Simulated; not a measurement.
# CHNO: ladder of basis sets from a Python script

How does the energy of CHNO converge with the basis? Wanted for CHNO: a ladder of basis sets.

Computed with the Python package of the program. The levels of theory stand in the script.

## 1. The structure

Bond lengths: N1–C2 1.136 Å, C2–O3 1.309 Å, O3–H4 1.031 Å. Angles: N1–C2–O3 176.1°, C2–O3–H4 111.2°.

The script holds or builds the structure itself.

## 2. Script

File basis_chno.py:

```python
"""How the energy of CHNO converges with the basis."""

import dft


def main() -> None:
    geometry = (
        dft.Crystal.molecule()
        .atom("N", (-1.3103, -0.2116, 0.886))
        .atom("C", (-0.4569, 0.1104, 0.209))
        .atom("O", (0.5641, 0.4011, -0.5575))
        .atom("H", (1.2587, -0.3603, -0.5578))
    )

    calculation = geometry.calculation().functional("PBE0", dispersion="d3bj")

    energies = {}
    for basis in ["STO-3G", "6-31G", "6-31G*", "def2-SVP", "def2-SVPD", "def2-TZVP", "def2-TZVPP"]:
        r = calculation.basis(gaussian=basis).run().report
        size = r["n_frozen"] + r["n_occupied"][0] + r["n_virtual"][0]
        energies[basis] = (r["reference_energy_ev"] / 27.211386246, r["free_energy_ev"] / 27.211386246)
        print(f"{basis:14s} {size:4d} orbitals  reference {energies[basis][0]:14.6f} Ha  total {energies[basis][1]:14.6f} Ha")

    last = energies["def2-TZVPP"][1]
    for basis, (_, total) in energies.items():
        print(f"{basis:14s} lies {27.211386 * (total - last):9.4f} eV above def2-TZVPP")


if __name__ == "__main__":
    main()
```

## 3. The input behind the calls

The package turns the script's settings into the engine's input (first run):

```yaml
crystal:
  periodic: [false, false, false]
  atoms:
    - { symbol: "N", position_ang: [-1.3103, -0.2116, 0.886] }
    - { symbol: C, position_ang: [-0.4569, 0.1104, 0.209] }
    - { symbol: O, position_ang: [0.5641, 0.4011, -0.5575] }
    - { symbol: H, position_ang: [1.2587, -0.3603, -0.5578] }
basis:
  gaussian:
    orbitals: STO-3G
hamiltonian:
  xc: pbe0
  dispersion: d3bj
```

## 4. The run

The run is started by

```
$ python basis_chno.py
```

Log:

```text
STO-3G           16 orbitals  reference    -166.199208 Ha  total    -166.200441 Ha
6-31G            29 orbitals  reference    -168.372001 Ha  total    -168.373234 Ha
6-31G*           47 orbitals  reference    -168.438483 Ha  total    -168.439716 Ha
def2-SVP         47 orbitals  reference    -168.317035 Ha  total    -168.318267 Ha
def2-SVPD        71 orbitals  reference    -168.329733 Ha  total    -168.330965 Ha
def2-TZVP        99 orbitals  reference    -168.515601 Ha  total    -168.516833 Ha
def2-TZVPP      107 orbitals  reference    -168.516951 Ha  total    -168.518184 Ha
STO-3G         lies   63.0690 eV above def2-TZVPP
6-31G          lies    3.9443 eV above def2-TZVPP
6-31G*         lies    2.1352 eV above def2-TZVPP
def2-SVP       lies    5.4400 eV above def2-TZVPP
def2-SVPD      lies    5.0945 eV above def2-TZVPP
def2-TZVP      lies    0.0368 eV above def2-TZVPP
def2-TZVPP     lies    0.0000 eV above def2-TZVPP
```

Run time: 5.8 s. Hardware: 1 thread of Arm Neoverse V1, shared host; peak memory 0.19 GiB.

## 5. What changed from run to run

The engine's inputs for some of the other runs:

Run 3, against run 1:

```diff
@@ -10 +10 @@
-    orbitals: STO-3G
+    orbitals: "6-31G*"
```

Run 4, against run 1:

```diff
@@ -10 +10 @@
-    orbitals: STO-3G
+    orbitals: def2-SVP
```

Run 5, against run 1:

```diff
@@ -10 +10 @@
-    orbitals: STO-3G
+    orbitals: def2-SVPD
```

## 6. Run by run

One row for each of the 7 runs:

```
run       basis  energy (eV)  SCF cycles  CPU time (s)
  1      STO-3G   -4522.5444          13          0.29
  2       6-31G   -4581.6691          14          0.42
  3      6-31G*   -4583.4782          14          0.54
  4    def2-SVP   -4580.1734          15          0.57
  5   def2-SVPD   -4580.5189          16          0.93
  6   def2-TZVP   -4585.5766          15           1.2
  7  def2-TZVPP   -4585.6134          15           1.3
```

## 7. Summary of results

| quantity | value |
| --- | --- |
| runs compared | 7 |
| change of the total from set to set | -59.125, -1.809, +3.305, -0.346, -5.058, -0.037 eV |

Against STO-3G: 6-31G -2172.8 mHa, 6-31G* -2239.3 mHa, def2-SVP -2117.8 mHa, def2-SVPD -2130.5 mHa, def2-TZVP -2316.4 mHa and def2-TZVPP -2317.7 mHa. The last step alone is -1.35 mHa (these two sets differ little on atoms other than hydrogen). The drop along the ladder measures the basis error, and is no property of the molecule. The geometry is a force-field or estimated start, not a minimum of this method, and the last set is no limit. Much of the fall in a total is atomic energy, which cancels in bond and reaction energies. Total less reference energy is the dispersion correction. Totals across families of basis sets mostly measure their core functions.
